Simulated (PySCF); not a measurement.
# One shape, several levels: C3H3 (cyclopropenyl radical)

Wanted: a comparison of 6 runs (UB3LYP/6-31G*, U-r2SCAN/def2-SVPD, UBHLYP/def2-SVPD, UCAM-B3LYP/def2-SVPD, UPBE0/def2-SVPD, UTPSS/def2-SVPD) of C3H3 (cyclopropenyl radical). 

The results are computed with PySCF 2.14.0.

2 further runs of the same task are left out: 2 set aside as unsound or not needed.

## Step 1: The molecule

C3H3 has 6 atoms, charge 0, and is taken as a doublet. SMILES: `[CH]1C=C1`. The coordinates come from a PBE0-D4/def2-TZVP relaxation.

Bond lengths: C1–C2 1.451 Å, C1–C3 1.451 Å, C2–C3 1.307 Å, C1–H4 1.090 Å, C2–H5 1.077 Å, C3–H6 1.077 Å. Angles: C1–C2–C3 63.2°, C2–C1–C3 53.5°, C1–C3–C2 63.2°, C1–C2–H5 148.3°, C3–C2–H5 148.5°, C2–C1–H4 129.6°, C3–C1–H4 129.6°, C1–C3–H6 148.3°, C2–C3–H6 148.5°.

## Step 2: The energy at UB3LYP/6-31G(d) (spherical functions) (run 1)

input.xyz reads:

```xyz
6
C3H3
C     -0.672510    -0.511460    -0.389220
C      0.569550     0.236690    -0.449260
C      0.154530    -0.120620     0.737460
H     -1.684210    -0.200530    -0.649440
H      1.315420     0.727680    -1.051860
H      0.317210    -0.131770     1.802310
```

input.py reads:

```python
from pyscf import gto, dft

system = gto.M(
    atom='input.xyz',
    max_memory=1860,
    verbose=4,
    spin=1,
    basis='6-31g*',
)

mf = dft.UKS(system, xc='b3lyp')
mf.grids.level = 5
mf.conv_tol = 1e-10
mf.kernel()
if not mf.converged:
    mf = mf.newton().run(mf.mo_coeff, mf.mo_occ)

etot = mf.e_tot
print(f'total energy: {etot:.8f} hartree')
```

The run is started by

```bash
$ OMP_NUM_THREADS=1 python input.py
```

The program printed:

```text
PySCF version 2.14.0

[... 55 lines left out ...]
WARN: HOMO -0.148926446177562 >= LUMO -0.148926446177564
[... 50 lines left out ...]
converged SCF energy = -115.948098279411  <S^2> = 0.75226958  2S+1 = 2.0022683
total energy: -115.94809828 hartree
```

It took 9.9 s on 1 thread of Arm Neoverse V2, shared host; peak memory 0.29 GiB.

## Step 3: The energy at U-r2SCAN/def2-SVPD (run 2)

job.py reads:

```python
# [CH]1C=C1
from pyscf import gto, dft

mol = gto.M(
    atom=[
    ('C', (-0.672510, -0.511460, -0.389220)),
    ('C', (0.569550, 0.236690, -0.449260)),
    ('C', (0.154530, -0.120620, 0.737460)),
    ('H', (-1.684210, -0.200530, -0.649440)),
    ('H', (1.315420, 0.727680, -1.051860)),
    ('H', (0.317210, -0.131770, 1.802310)),
],
    verbose=3,
    basis='def2-svpd',
    max_memory=1860,
    spin=1,
    charge=0,
)

calc0 = dft.UKS(mol, xc='r2scan')
calc0.conv_tol = 1e-10
calc0.grids.level = 5
calc0.kernel()
if not calc0.converged:
    calc0 = calc0.newton().run(calc0.mo_coeff, calc0.mo_occ)

energy = calc0.e_tot
print('Final energy', energy)
```

The run is started by

```bash
$ OMP_NUM_THREADS=1 python job.py
```

The program printed:

```text
converged SCF energy = -115.800152716529  <S^2> = 0.75513204  2S+1 = 2.0051255
Final energy -115.80015271652863
```

Wall time 46 s (1 thread of Arm Neoverse V2, shared host); peak memory 0.48 GiB.

## Step 4: The energy at UBHLYP/def2-SVPD (run 3)

job.py reads:

```python
# [CH]1C=C1
from pyscf import gto, dft

mol = gto.Mole()
mol.atom = '''
C   -0.672510  -0.511460  -0.389220
C    0.569550   0.236690  -0.449260
C    0.154530  -0.120620   0.737460
H   -1.684210  -0.200530  -0.649440
H    1.315420   0.727680  -1.051860
H    0.317210  -0.131770   1.802310
'''
mol.max_memory = 1860
mol.basis = 'def2-svpd'
mol.verbose = 3
mol.spin = 1
mol.build()

mf = dft.UKS(mol, xc='bhandhlyp')
mf.grids.level = 5
mf.conv_tol = 1e-10
mf.kernel()
if not mf.converged:
    mf = mf.newton().run(mf.mo_coeff, mf.mo_occ)

energy = mf.e_tot
print('E = %.10f Eh' % energy)
```

The run is started by

```bash
$ OMP_NUM_THREADS=1 python job.py
```

The program printed:

```text
WARN: HOMO -0.124043764337042 >= LUMO -0.124043764337043

converged SCF energy = -115.798443480888  <S^2> = 0.75467613  2S+1 = 2.0046707
E = -115.7984434809 Eh
```

Run time: 19 s. Hardware: 1 thread of Arm Neoverse V2, shared host; peak memory 0.42 GiB.

Runs 4 to 5 aren't shown in full; the table further down has their settings and results.

## Step 5: A single-point energy at UTPSS/def2-SVPD (run 6)

mol.xyz reads:

```xyz
6

C     -0.672510    -0.511460    -0.389220
C      0.569550     0.236690    -0.449260
C      0.154530    -0.120620     0.737460
H     -1.684210    -0.200530    -0.649440
H      1.315420     0.727680    -1.051860
H      0.317210    -0.131770     1.802310
```

calc.py reads:

```python
# [CH]1C=C1
from pyscf import gto, dft

molecule = gto.M(
    atom='mol.xyz',
    spin=1,
    basis='def2-svpd',
    max_memory=1860,
    verbose=3,
)

ks = dft.UKS(molecule)
ks.xc = 'tpss'
ks.conv_tol = 1e-10
ks.grids.level = 5
ks.kernel()
if not ks.converged:
    ks = ks.newton().run(ks.mo_coeff, ks.mo_occ)

e_tot = ks.e_tot
print('E = %.10f Eh' % e_tot)
```

The run is started by

```bash
$ OMP_NUM_THREADS=1 python calc.py
```

The program printed:

```text
WARN: HOMO -0.166912277282949 >= LUMO -0.166912277282947

converged SCF energy = -115.902796989128  <S^2> = 0.75321849  2S+1 = 2.0032159
E = -115.9027969891 Eh
```

Run time: 48 s. Hardware: 1 thread of Arm Neoverse V2, shared host; peak memory 0.48 GiB.

## Step 6: The series

```
run                                level  energy (Eh)  dipole moment (D)  HOMO energy (eV)  LUMO energy (eV)  wall time
  1  UB3LYP/6-31G* (spherical functions)  -115.948098               1.44             -4.14             -0.26      9.9 s
  2                   U-r2SCAN/def2-SVPD  -115.800153               1.43             -3.90             -1.29       46 s
  3                     UBHLYP/def2-SVPD  -115.798443               1.45             -5.89              0.58       19 s
  4                 UCAM-B3LYP/def2-SVPD  -115.802692               1.49             -6.13              0.51       22 s
  5                      UPBE0/def2-SVPD  -115.732321               1.46             -4.82             -0.49       20 s
  6                      UTPSS/def2-SVPD  -115.902797               1.47             -3.67             -1.45       48 s
```

## Step 7: Results

| quantity | value |
| --- | --- |
| run 6: total energy | -115.90280 Eh |
| run 6: dipole moment | 1.47 D |
| run 6: HOMO energy (highest over α and β) | -3.67 eV |
| run 6: LUMO energy (lowest over α and β) | -1.45 eV |
| run 6: ⟨S²⟩ | 0.753 |

The dipole moment (its size) runs from 1.43 D (U-r2SCAN/def2-SVPD) to 1.49 D (UCAM-B3LYP/def2-SVPD). Totals of different functionals can't be ranked against each other. All runs together took 2.7 min, the longest 48 s.
